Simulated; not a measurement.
Relaxation of CH₂NOS (6 atoms, charge -1, multiplicity 1), to a largest force component of 0.015 eV/Å in at most 40 steps.

Level of theory: RKS PBE-D4/def2-SVP.

```xyz
6
Properties=species:S:1:pos:R:3
N -0.774 0.069 0.101
C 0.630 0.150 0.054
O 1.255 0.289 1.098
S 1.242 0.075 -1.523
H -1.159 -0.235 0.986
H -1.193 -0.348 -0.716
```

Q: Where does it end, and by what steps?

A: The run converged. Limits of this set-up: an anion without diffuse functions, the dipole of an ion depends on the origin. After 7 steps the energy has fallen by 0.100 eV; N1 moved furthest, 0.06 Å.

| step | energy less start (eV) | largest force component (eV/Å) | accepted |
| --- | --- | --- | --- |
| 0 | 0.0000 | 1.726 | yes |
| 1 | -0.0773 | 0.764 | yes |
| 2 | -0.0745 | 0.815 | no |
| 3 | -0.0956 | 0.259 | yes |
| 4 | -0.0990 | 0.053 | yes |
| 5 | -0.0994 | 0.033 | yes |
| 6 | -0.0995 | 0.053 | yes |
| 7 | -0.0996 | 0.005 | yes |

```xyz
6
Properties=species:S:1:pos:R:3
N -0.805 0.121 0.105
C 0.628 0.160 0.053
O 1.234 0.284 1.131
S 1.266 0.058 -1.573
H -1.135 -0.265 1.000
H -1.188 -0.358 -0.716
```

The run took 14 s on 1 thread of Arm Neoverse V2 (shared host), peak memory 0.15 GiB.
